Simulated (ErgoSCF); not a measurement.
**A workflow on CHF (SMILES [CH]F)**

Aim: the energy (KT2/cc-pVDZ), then the energy (KT2/cc-pVDZ), then the energy (KT2/cc-pVDZ), then a single-point energy (KT2/cc-pVDZ), then the energy (KT2/cc-pVDZ) of CHF. The setting varied is the angular grid order. 

The results are computed with ErgoSCF 3.8.

4 further runs of the same task are left out: 4 set aside as unsound or not needed.

### Step 1. Starting point

CHF has 3 atoms, charge 0, and is taken as a singlet. SMILES: `[CH]F`. Geometry: relaxed at GFN2-xTB.

Bond lengths: C1–F2 1.316 Å, C1–H3 1.069 Å. Angles: F2–C1–H3 121.3°.

### Step 2. A single-point energy at KT2/cc-pVDZ (angmin 6) (run 4)

File input.ego:

```
# CHF, KT2
set_nthreads("env")
scf.max_number_of_iterations = 70
scf.convergence_threshold = 1e-06
tmpdir = "."
XC.angmin = 6
scf.output_mulliken_pop = 1
scf.use_diagonalization = 1
XC.angint = 17
basis = "cc-pVDZ"
spin_polarization = 0
molecule_inline
C   -0.24213061  -0.67877073  -0.20101017
F    1.83229735  -0.02131611   1.00187610
H   -1.59014784   0.70008684  -0.80086593
EOF
run "KT2"
```

The basis set cc-pVDZ is read from a file made from the Basis Set Exchange's data (not shown).

Launch:

```console
$ ergo input.ego
```

What it wrote:

```text
[...]
INDF Weighted mixed functional:
[...]
INSC Energy   1 =        -60.06399518741
[...]
INDE E_LUMO =         -0.13274052854
[...]
INSC Energy  28 =       -140.34059506355  ( diff     -0.000000000001080 )
[...]
RESC CONVERGED after  28 iterations.
RESC FINAL ENERGY:       -140.34059506355
[...]
INSC SCF: dipole_moment_x [atomic units] =      -0.14960588
INSC SCF: dipole_moment_y [atomic units] =       0.62674752
INSC SCF: dipole_moment_z [atomic units] =      -0.01620398
[...]
```

It took 3 s on 1 thread of Arm Neoverse V2, shared host; peak memory 0.26 GiB.

### Step 3. A single-point energy at KT2/cc-pVDZ (angmin 6) (run 5)

input.ego: that of step 2 with these lines changed.

```diff
@@ -8,3 +8,3 @@
 scf.use_diagonalization = 1
-XC.angint = 17
+XC.angint = 23
 basis = "cc-pVDZ"
```

The basis set cc-pVDZ is read from a file made from the Basis Set Exchange's data (not shown).

Launch:

```console
$ ergo input.ego
```

What it wrote:

```text
[...]
INDF Weighted mixed functional:
[...]
INSC Energy   1 =        -60.06705845048
[...]
INDE E_LUMO =         -0.13286419589
[...]
INSC Energy  28 =       -140.34088433325  ( diff     -0.000000000000654 )
[...]
RESC CONVERGED after  28 iterations.
RESC FINAL ENERGY:       -140.34088433325
[...]
INSC SCF: dipole_moment_x [atomic units] =      -0.14650138
INSC SCF: dipole_moment_y [atomic units] =       0.62785894
INSC SCF: dipole_moment_z [atomic units] =      -0.01706026
[...]
```

Run time: 3.3 s. Hardware: 1 thread of Arm Neoverse V2, shared host; peak memory 0.26 GiB.

Runs 6 to 7 aren't shown in full; the table further down has their settings and results.

### Step 4. A single-point energy at KT2/cc-pVDZ (angmin 6) (run 8)

input.ego: that of step 3 with these lines changed.

```diff
@@ -8,3 +8,3 @@
 scf.use_diagonalization = 1
-XC.angint = 23
+XC.angint = 53
 basis = "cc-pVDZ"
```

The basis set cc-pVDZ is read from a file made from the Basis Set Exchange's data (not shown).

Launch:

```console
$ ergo input.ego
```

What it wrote:

```text
[...]
INDF Weighted mixed functional:
[...]
INSC Energy   1 =        -60.06698035092
[...]
INDE E_LUMO =         -0.13285703578
[...]
INSC Energy  28 =       -140.34089103997  ( diff     -0.000000000001080 )
[...]
RESC CONVERGED after  28 iterations.
RESC FINAL ENERGY:       -140.34089103997
[...]
INSC SCF: dipole_moment_x [atomic units] =      -0.14653481
INSC SCF: dipole_moment_y [atomic units] =       0.62780815
INSC SCF: dipole_moment_z [atomic units] =      -0.01709650
[...]
```

It took 5.4 s on 1 thread of Arm Neoverse V2, shared host; peak memory 0.26 GiB.

### Step 5. The series

```csv
run,angular grid order,energy (Eh),dipole moment (D),wall time
4,17,-140.340595,1.64,3 s
5,23,-140.340884,1.64,3.3 s
6,29,-140.340890,1.64,3.6 s
7,41,-140.340891,1.64,4.2 s
8,53,-140.340891,1.64,5.4 s
```

Convergence of the total energy of singlet CHF with the angular grid order, against the last point:

```
angular grid order  from the last (mEh)  wall time
                17               +0.296        3 s
                23               +0.007      3.3 s
                29               +0.001      3.6 s
                41               -0.000      4.2 s
                53               +0.000      5.4 s
```

Convergence of the dipole moment of singlet CHF with the angular grid order, against the last point:

| angular grid order | from the last (D) | wall time |
| --- | --- | --- |
| 17 | -0.0009 | 3 s |
| 23 | +0.0001 | 3.3 s |
| 29 | -0.0000 | 3.6 s |
| 41 | +0.0000 | 4.2 s |
| 53 | +0.0000 | 5.4 s |

### Step 6. Summary of results

| quantity | value |
| --- | --- |
| run 8, KT2/cc-pVDZ: total energy | -140.34089 Eh |
| run 8, KT2/cc-pVDZ: dipole moment | 1.64 D |

What this shows: For the total energy of singlet CHF to stay within 0.1 mEh of the last point, 23 is the first point of the series from which all later ones do (3.3 s against 5.4 s). Over the runs the total energy spans 0.008 eV. All runs together took 20 s, the longest 5.4 s.
